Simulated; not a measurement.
Job for the program: R-BHLYP/def2-TZVPPD on C3H4 (SMILES C=C=C) with ghost functions. Files ending in .json are basis or fitting sets from the Basis Set Exchange.

Input:
```yaml
crystal:
  periodic: [false, false, false]
  atoms:
    - {symbol: C, position_ang: [-1.23713562, -0.30545990, 3.08803861]}
    - {symbol: C, position_ang: [0.01971621, -0.04084957, 3.28484105]}
    - {symbol: C, position_ang: [1.28086196, 0.22725226, 3.46358793]}
    - {symbol: H, position_ang: [-1.89337951, -0.56427196, 3.91086375]}
    - {symbol: H, position_ang: [-1.66220434, -0.27035627, 2.09108748]}
    - {symbol: H, position_ang: [1.61887147, 1.23771054, 3.66370522]}
    - {symbol: H, position_ang: [2.03322269, -0.55256754, 3.42963490]}
basis:
  gaussian:
    orbitals: def2-TZVPPD.json
    ghost_atoms:
      - {symbol: S, position_ang: [0.17902421, 0.15321057, -0.49990647]}
      - {symbol: H, position_ang: [0.31789063, -1.17979088, -0.42046149]}
      - {symbol: H, position_ang: [0.66804189, 0.33445388, 0.73996336]}
hamiltonian:
  xc: {name: BHLYP}
scf: {lower_state_search: off}
```

The head of its log:

```
WARN dft: RAYON_NUM_THREADS=1 ignored (pool sized by the plan → 1); use --threads N
Functional definition: BHLYP
these checks for a lower state are left out or cut short: stability, starts, cluster_reference, orbital_swaps, neighbouring_geometries, increment
integrals: 0.18 GiB planned
1342 factors; their error is unknown
mean field: 1.57 GiB planned
mean field evaluation 1: about -3169.6077 eV, gradient 4.0e1 eV
mean field evaluation 2: about -3171.5003 eV, gradient 2.8e1 eV
```

**Question.** Predict the final total energy.

**Answer.** -116.6254 hartree.
